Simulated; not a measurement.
The B1–H2 bond of BH3 (SMILES B) is stretched (multiplicity 1, the rest rigid).
Geometry at rest (charge 0, multiplicity 1):
```xyz
4

B      0.00000     0.00000     0.00000
H     -0.12726     1.18258    -0.00145
H     -0.96040    -0.70151    -0.01499
H      1.08766    -0.48107     0.01644
```

Cores are frozen in the correlated methods.

Codes used: unnamed code (Gaussian basis) for Hartree–Fock, density functionals and correlated methods. Each number belongs to the level named beside it.

Energies above the point at 1.189 Å (the B3LYP-D3(BJ) bond length), FCI/cc-pVDZ (kcal/mol): 6.61 at 1.070 Å; 2.22 at 1.308 Å; 105.82 at 3.806 Å.

Task: Take the last value as the depth D of a Morse curve D(1 − e^(−a(R − R₀)))², fit a and R₀ to the two near points, and test it at 1.606 and 2.081 Å.

Result: 
With D = 105.8, both near points (counted from the curve's value at 1.189 Å) are met by a = 1.62 Å⁻¹ and R₀ = 1.209 Å, so k = 2Da² = 554 kcal/(mol Å²). The curve then gives 23.6 and 60.4 kcal/mol; the level itself gives 24.0 and 63.7, so Morse is off by -0.4 and -3.3.

The program is an electronic-structure code.
